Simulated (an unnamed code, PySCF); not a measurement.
Complex: HCl (SMILES Cl) (first 2 atoms) with HCl (SMILES Cl); geometry from B3LYP-D3(BJ)/def2-TZVP.
(charge 0, multiplicity 1):
| atom | x (Å) | y (Å) | z (Å) |
|---|---|---|---|
| Cl | 0.1615 | 0.4701 | 0.0703 |
| H | -0.6097 | -0.4458 | -0.3928 |
| Cl | -0.6920 | -0.9848 | 3.4172 |
| H | -0.2724 | -0.3394 | 2.3842 |

Monomers are frozen at their geometry in the pair; levels with a basis set take the counterpoise correction.

Correlated levels freeze the cores. CBS(a, b) extrapolates the correlation energy as X⁻³ and adds the Hartree–Fock energy of set b.

The values were computed with the unnamed code (Gaussian basis) for Hartree–Fock, density functionals and correlated methods; PySCF for the dispersion terms. Each number belongs to the level named beside it.

The comparison value is -2.01 kcal/mol (CCSD(T)/CBS(aug-cc-pV(T+d)Z, aug-cc-pV(Q+d)Z)). It is a level with limits of its own, not the exact answer.

Question: Order these levels by how close they come to the comparison value for the interaction energy, closest first: PBE-D3(BJ)/def2-TZVPPD, BLYP/def2-TZVPPD, r2SCAN/def2-TZVPPD, B3LYP-D3(BJ)/def2-TZVPPD. Give each level's value less the comparison value.

Answer: r2SCAN/def2-TZVPPD (0.04 kcal/mol), B3LYP-D3(BJ)/def2-TZVPPD (-0.25 kcal/mol), PBE-D3(BJ)/def2-TZVPPD (-0.57 kcal/mol), BLYP/def2-TZVPPD (1.09 kcal/mol)

The unnamed code is a quantum-chemistry and plane-wave program.
